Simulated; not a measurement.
Saddle point of C₂H₆O₂, singlet (C₂H₄O (CC=O) + H₂O → C₂H₄O (C=CO) + H₂O; bonds formed: H1–O7, O5–H6; bonds broken: H1–C2, H6–O7), PBE0-D4/def2-TZVP structure:

```csv
atom,x (Å),y (Å),z (Å)
H1,-0.4405,-0.8142,0.1921
C2,0.9098,-0.5319,-0.2753
C3,0.7619,0.8309,0.0079
H4,1.5547,1.3676,0.5471
O5,-0.3094,1.4740,-0.1978
H6,-1.1932,0.5477,-0.1445
O7,-1.6060,-0.5033,0.0987
H8,1.8260,-1.0127,0.0437
H9,0.5264,-0.8794,-1.2345
H10,-2.0297,-0.4787,0.9626
```

Energies are electronic, without zero-point energy. Barriers and step energies count from the start structure reached by relaxing down the imaginary mode; all methods use the PBE0-D4 structures, on which another method's saddle can fall below an end. Computed with an electronic-structure code (basis: def2-TZVPP, with def2-QZVPP for the basis limit); correlated methods freeze the cores. B3LYP uses VWN-RPA correlation. Extrapolation: Hartree–Fock as exp(−7.88 √X), correlation as X^−2.97.

```tsv
method	barrier (eV)	step energy (eV)
SPW92	?	0.261
PBE-D4	1.325	0.376
BLYP-D4	1.536	0.405
r2SCAN-D4	1.451	0.385
B97M-V	1.770	0.428
PBE0-D4	1.572	0.376
B3LYP-D4	1.710	0.396
r2SCAN0-D4	1.636	0.375
BHLYP-D4	?	0.406
CAM-B3LYP-D4	1.742	0.397
wB97X-V	1.819	0.451
wB97M-V	1.775	0.389
B2PLYP	?	0.414
PBE-QIDH	1.745	0.399
RPA on PBE	1.849	0.440
HF	2.717	0.484
MP2	1.757	0.410
CCSD	2.048	0.413
CCSD(T)	1.879	0.403
```

(1) Fill in the withheld barriers. (Judge from chemistry; the value comes from the calculation.)

No T1 diagnostic of these runs exceeds 0.017.

## Answers

(1) By the calculation: B2PLYP 1.789; BHLYP-D4 2.010; SPW92 0.805 eV. Each is the energy of the saddle less that of the start structure, by the same method.

For comparison, the barrier by CCSD(T) at an estimated basis limit (MP2 extrapolated from triple and quadruple zeta, plus CCSD(T) − MP2 in triple zeta) is 1.898 eV.

For scale, one of the runs: CCSD(T)/def2-TZVPP, 208 basis functions (an equivalent command: `dft run in.yaml --threads 4`). The run took 42 s on 4 CPU threads (shared host), with 3.1 GiB of host memory at its peak.
